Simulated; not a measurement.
System: litharge PbO. Method: r²SCAN (PAW).

Settings: plane-wave cutoff 600 eV, 10×10×8 k mesh (along the axes of the cell as run), scalar-relativistic PAW data made under PBE.

Cell (measured lattice):

```yaml
crystal:
  lattice:
    - [3.97500, 0.00000, 0.00000]
    - [0.00000, 3.97500, 0.00000]
    - [0.00000, 0.00000, 5.02300]
  atoms:
    - { symbol: Pb, position: [0.50000, 0.00000, 0.76412] }
    - { symbol: Pb, position: [0.00000, 0.50000, 0.23588] }
    - { symbol: O, position: [0.50000, 0.50000, 0.00000] }
    - { symbol: O, position: [0.00000, 0.00000, 0.00000] }
```

Problem. What does this level give for the elastic constant C11, elastic constant C33, Young modulus, elastic constant C66, Voigt–Reuss–Hill bulk modulus, elastic constant C12, elastic constant C13 and elastic constant C44?

Solution. 
- elastic constant C11 = 77.8 GPa
- elastic constant C33 = 25.4 GPa
- Young modulus = 36.1 GPa
- elastic constant C66 = 64.7 GPa
- Voigt–Reuss–Hill bulk modulus = 35.6 GPa
- elastic constant C12 = 77.1 GPa
- elastic constant C13 = 20.4 GPa
- elastic constant C44 = 20.8 GPa

Note: the cell isn't this level's own, so it is under some stress, which shifts stiffness and frequencies.

Elastic constants are with the ions relaxed.

Spin–orbit coupling is not included; it can shift volumes and moduli of such heavy elements.

Static lattice: no zero-point or thermal effects.
